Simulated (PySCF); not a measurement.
Molecule: Maleimide, C$_{4}$H$_{3}$NO$_{2}$.

Numbering as in the mapped SMILES `[O:1]=[C:2]1[CH:3]=[CH:4][C:5](=[O:6])[NH:7]1` (H(Xn): hydrogen on atom n).

Geometry PBE0-D3(BJ)/def2-SVP throughout; GIAO in PySCF 2.14, gas phase, one conformer, non-relativistic; equivalent atoms averaged; basis pcSseg-2.

**Question.** How do the absolute shieldings σ depend on the functional? (ppm; last column core-seconds on shared hosts with different chips, so compare them loosely; the GGAs took longer than the global hybrids here, which isn't the general rule, and the cause wasn't traced)

**Answer.** 
```csv
functional,kind,O1/O6,C2/C5,C3/C4,N7,H(C3)/H(C4),H(N7),core-s
LDA,LDA,-208.3,-2.9,31.2,80.1,24.16,24.58,44
PBE,GGA,-191.2,2.2,36.5,84.7,24.65,25.05,52
BP86,GGA,-188.3,2.3,36.8,85.4,24.72,25.11,57
OPBE,GGA,-168.4,14.0,46.4,94.8,24.61,24.97,53
KT3,GGA,-148.0,15.4,48.8,96.1,24.95,25.21,55
B3LYP,global hybrid,-178.8,0.3,33.2,87.7,24.78,25.10,35
CAM-B3LYP,range-separated hybrid,-166.1,0.6,32.6,92.0,24.61,24.94,55
wB97X-D,range-separated hybrid,-165.5,4.8,36.3,94.3,24.62,24.95,52
```

**Question.** Which nucleus moves most, in ppm?

**Answer.** O1/O6 (amide-type carbonyl oxygen): from -208.3 ppm with LDA to -148.0 ppm with KT3. The smallest spread is 0.63 ppm, at H(N7). Proton shifts span only some 12 ppm, so a few tenths of a ppm matter as much there as several ppm in carbon.
